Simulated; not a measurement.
C2H4S, SMILES CC=S, the interaction energy of a dimer with the counterpoise correction

Run with an electronic-structure code through its Python package.

`c2h4s.py`
```python
import dft as az

FIRST = [
    ('C', (-0.5363, 0.3083, -0.1187)),
    ('C', (0.6745, -0.4398, 0.0532)),
    ('S', (1.3197, -0.693, 1.5484)),
    ('H', (-1.2536, -0.2734, -0.6225)),
    ('H', (-0.3724, 1.1919, -0.8093)),
    ('H', (-0.9937, 0.7417, 0.811)),
    ('H', (1.162, -0.8357, -0.8623)),
]
SECOND = [
    ('C', (-2.904, -3.544, -0.732)),
    ('C', (-2.3586, -2.9133, 0.4341)),
    ('S', (-2.3894, -3.658, 1.904)),
    ('H', (-2.1694, -3.6181, -1.4814)),
    ('H', (-3.7067, -2.8981, -1.2044)),
    ('H', (-3.3847, -4.5476, -0.5803)),
    ('H', (-1.9208, -1.901, 0.3071)),
]

def energy(atoms, ghosts=()):
    molecule = az.Crystal.molecule()
    for symbol, xyz in atoms:
        molecule = molecule.atom(symbol, xyz)
    calc = (
        molecule.calculation()
        .basis(gaussian='cc-pVDZ')
        .functional('b3lyp')
    )
    deck = calc.input()
    if ghosts:
        deck = deck.set(az.key.basis.gaussian.ghost_atoms, [{'symbol': s, 'position_ang': list(xyz)} for s, xyz in ghosts])
    return az.Session.from_dict(deck).plan().execute().report['free_energy_ev']


def main() -> None:
    both = energy(FIRST + SECOND)
    alone = energy(FIRST) + energy(SECOND)
    ghosted = energy(FIRST, SECOND) + energy(SECOND, FIRST)
    print(f'dimer {both:.6f} eV')
    print(f'interaction, uncorrected   {23.060548 * (both - alone):8.3f} kcal/mol')
    print(f'interaction, counterpoise  {23.060548 * (both - ghosted):8.3f} kcal/mol')
    print(f'basis-set superposition    {23.060548 * (alone - ghosted):8.3f} kcal/mol')


if __name__ == '__main__':
    main()
```

```console
$ python c2h4s.py
dimer -25948.779566 eV
interaction, uncorrected      2.033 kcal/mol
interaction, counterpoise     2.421 kcal/mol
basis-set superposition       0.388 kcal/mol
```

Uncorrected it is 2.033 kcal/mol, with the counterpoise correction 2.421 kcal/mol; the difference, 0.39 kcal/mol, is the superposition error. In this basis both values are repulsive.

Reading the output:
- Total energies depend on the basis set; only differences at equal settings carry meaning.
- The dimer is a generated trial pose of unrelaxed monomers, not a minimum, so the figure is no binding energy, and the basis set is small.
- b3lyp holds the VWN-RPA fit, as in Gaussian; the form of ORCA and Turbomole is b3lyp5.
- This level lacks the dispersion part of the attraction (electrostatics and induction are there), which can decide the sign where the interaction is weak.
- The whole script took 40 s on 1 thread of AMD EPYC 7571, with other jobs on the host, peak memory 0.35 GiB.
